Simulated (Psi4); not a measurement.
# C3H4S (2-propyne-1-thiol): HF/6-31G(d) (density fitting, Cartesian functions, sweep point 8)

We compute energy and forces of C3H4S (2-propyne-1-thiol). Input form: a Python script.

The results are computed with Psi4 1.11.

### Step 1. The structure to begin with

C3H4S: 8 atoms, total charge 0, spin state singlet. SMILES: `C#CCS`. The coordinates come from a PBE0-D4/def2-TZVP relaxation.

Bond lengths: C1–C2 1.199 Å, C2–C3 1.446 Å, C3–S4 1.827 Å, C1–H5 1.064 Å, C3–H6 1.092 Å, C3–H7 1.092 Å, S4–H8 1.343 Å. Angles: C1–C2–C3 179.2°, C2–C3–S4 109.4°, C2–C1–H5 179.7°, C2–C3–H6 109.9°, C2–C3–H7 109.9°, S4–C3–H6 109.4°, S4–C3–H7 109.4°, C3–S4–H8 95.6°, H6–C3–H7 108.7°.

### Step 2. Energy and forces at HF/6-31G(d) (density fitting, Cartesian functions, sweep point 8)

Input file run.py:

```python
import psi4

psi4.set_memory('1600 MB')
psi4.set_num_threads(1)
psi4.set_output_file('run.log', False)

mol = psi4.geometry("""
0 1
C     -0.859900     1.547100    -1.104700
C     -0.247200     0.762300    -0.436200
C      0.478700    -0.197400     0.365700
S     -0.393800    -1.802400     0.327200
H     -1.400000     2.247300    -1.696800
H      0.546200     0.154500     1.397100
H      1.488900    -0.323700    -0.028600
H      0.479300    -2.444900     1.120400
symmetry c1
""")

psi4.set_options({
    'basis': '6-31G*',
    'scf_type': 'df',
    'level_shift': 0.5,
})

e_tot, wfn = psi4.gradient("scf", molecule=mol, return_wfn=True)
print('gradient / Eh bohr^-1')
print(e_tot.np.round(6))
print(f'energy = {wfn.energy():.10f} Eh')
```

Launch:

```bash
$ python run.py
```

run.log:

```text
INFO     [psi4.driver.driver:647] Return gradient(): -513.3644185121708
INFO     [psi4.driver.driver:648] [[-0.01319323  0.01624375 -0.01417666]
 [ 0.02196787 -0.03043366  0.02474527]
 [-0.01144171  0.00559252 -0.00952887]
 [-0.007279    0.00611777 -0.00686469]
 [-0.00301104  0.0041263  -0.00337694]
 [-0.00017194  0.00217728  0.00685628]
 [ 0.00633139 -0.00114131 -0.0030525 ]
 [ 0.00679767 -0.00268264  0.00539812]]

    h
    h
    h

    -----------------------------------------------------------------------

    Memory:     1.5 GiB
    Threads:    1
                ecpint, einsums, f̶o̶r̶t̶e̶, gauxc, gcp, g̶d̶m̶a̶, geometric, g̶p̶u̶_̶d̶f̶c̶c̶,
                i̶n̶t̶e̶g̶r̶a̶t̶o̶r̶x̶x̶, i̶p̶i̶, libefp, m̶d̶i̶, m̶p̶2̶d̶, m̶r̶c̶c̶, ooo,
                o̶p̶e̶n̶f̶e̶r̶m̶i̶o̶n̶p̶s̶i̶4̶, pcmsolver, p̶s̶i̶4̶f̶o̶c̶k̶c̶i̶, p̶s̶i̶x̶a̶s̶,
                p̶y̶e̶i̶n̶s̶u̶m̶s̶, r̶e̶s̶p̶, s̶i̶m̶i̶n̶t̶, s̶n̶s̶m̶p̶2̶,
                v̶2̶r̶d̶m̶_̶c̶a̶s̶s̶c̶f̶

gradient() will perform analytic gradient computation.

   => Loading Basis Set <=

    Name: 6-31G*
    Role: ORBITAL
    Keyword: BASIS

[... 105 lines left out ...]
                           Total Energy        Delta E     RMS |[F,P]|
[... 3 lines left out ...]
   @DF-RHF iter   2:  -513.35725720437438   -6.21335e-02   1.44093e-03 ADIIS/DIIS
[... 2 lines left out ...]
   @DF-RHF iter   5:  -513.36440875927565   -7.97847e-05   4.75529e-05 DIIS
[... 2 lines left out ...]
   @DF-RHF iter   8:  -513.36441850455662   -4.56341e-08   7.95466e-07 DIIS
[... 2 lines left out ...]
   @DF-RHF iter  11:  -513.36441851210054   -3.58341e-10   5.83529e-08 DIIS
[... 2 lines left out ...]
  Energy and wave function converged.
[... 34 lines left out ...]
    Nuclear Repulsion Energy =            131.9928014816235589
[... 2 lines left out ...]
    Total Energy =                       -513.3644185121708006
[... 16 lines left out ...]
 Dipole Z            :         -0.6294223            0.9002988            0.2708765
[... 25 lines left out ...]
  Nuclear repulsion =  131.992801481623559

  ==> Basis Set <==

  Basis Set: 6-31G*
    Blend: 6-31G*
    Number of shells: 34
    Number of basis functions: 72
    Number of Cartesian functions: 72
    Spherical Harmonics?: false
    Max angular momentum: 2

  ==> DFJKGrad: Density-Fitted SCF Gradients <==

    Gradient:                    1
    J tasked:                  Yes
    K tasked:                  Yes
    wK tasked:                  No
    Integrals threads:           1
    Memory [MiB]:             1144
    Schwarz Cutoff:          1E-12
    Fitting Condition:       1E-10

   => Auxiliary Basis Set <=

  Basis Set: (6-31G* AUX)
    Blend: CC-PVDZ-JKFIT
    Number of shells: 144
    Number of basis functions: 473
    Number of Cartesian functions: 473
    Spherical Harmonics?: false
    Max angular momentum: 3

  -Total Gradient:
     Atom            X                  Y                   Z
    ------   -----------------  -----------------  -----------------
       1       -0.013193231891     0.016243749690    -0.014176663513
       2        0.021967865795    -0.030433664516     0.024745274272
       3       -0.011441711919     0.005592515758    -0.009528874276
[... 4 lines of this table left out ...]
       8        0.006797665123    -0.002682642710     0.005398115233

	total time  =          1 seconds =       0.02 minutes
```

Standard output:

```text
gradient / Eh bohr^-1
[[-0.013193  0.016244 -0.014177]
 [ 0.021968 -0.030434  0.024745]
 [-0.011442  0.005593 -0.009529]
 [-0.007279  0.006118 -0.006865]
 [-0.003011  0.004126 -0.003377]
 [-0.000172  0.002177  0.006856]
 [ 0.006331 -0.001141 -0.003052]
 [ 0.006798 -0.002683  0.005398]]
energy = -513.3644185122 Eh
```

Wall time 2.4 s (1 thread of Intel Xeon at 2.60GHz (Ice Lake), shared host); peak memory 0.23 GiB.

### Step 3. What came out

Level: HF/6-31G* (density fitting, Cartesian functions, sweep point 8).

| quantity | value |
| --- | --- |
| total energy | -513.36442 Eh |
| dipole moment | 1.67 D |
| HOMO energy | -9.88 eV |
| LUMO energy | 4.51 eV |
| HOMO–LUMO gap | 14.40 eV |
| largest force on an atom | 2.312 eV/Å |

**Reading.** The largest force is 2.31 eV/Å: the shape isn't a stationary point for this species at this level.
